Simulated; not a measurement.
Compare A (`CN(C)C#CO`) with its isomer B (`C=C(C)C(N)=O`).

Isolated molecules relaxed with PBE0-D4/def2-TZVP; ΔE leaves out vibrations. CCSD(T)/CBS adds triple-zeta CCSD(T) − MP2 to the extrapolated MP2 energy (def2 sets, frozen cores). Functionals use def2-TZVPP. B3LYP here is the variant with VWN-RPA as its local correlation; programs differ in this. One conformer a species, not always the lowest.

Problem. Which is lower in electronic energy at CCSD(T)/CBS, and by how much? (An estimate is asked.)

Solution. Computed: B, by 70.7 kcal/mol.

Problem. Give E(B) − E(A) in kcal/mol with PBE0-D4, CCSD(T)/def2-TZVPP, r2SCAN-D4, HF/def2-TZVPP, B3LYP, CCSD/def2-TZVPP, ωB97M-V. (An estimate is asked.)

Solution. Computed: PBE0-D4 -70.4, CCSD(T)/def2-TZVPP -70.9, r2SCAN-D4 -73.6, HF/def2-TZVPP -71.1, B3LYP -69.3, CCSD/def2-TZVPP -70.1, ωB97M-V -70.8. None reverses the order clearly.

Largest T1 diagnostic: 0.014.

The D4 term adds −1.1 kcal/mol with B3LYP and −0.6 kcal/mol with PBE0; it sums over pairs of atoms, weighted by their polarisabilities, and B3LYP, whose exchange is more repulsive, gets the larger term.

Wall times of runs on species here (13 atoms): PBE0-D4/def2-TZVPP single point (2 runs), 3.3 to 3.4 s each; CCSD(T)/def2-TZVPP single point (2 runs), 3.1 to 5.8 min each. They ran on 4 threads of Arm Neoverse V1 or Intel Xeon Platinum 8488C. The hosts were shared with other jobs. The program was a development build.
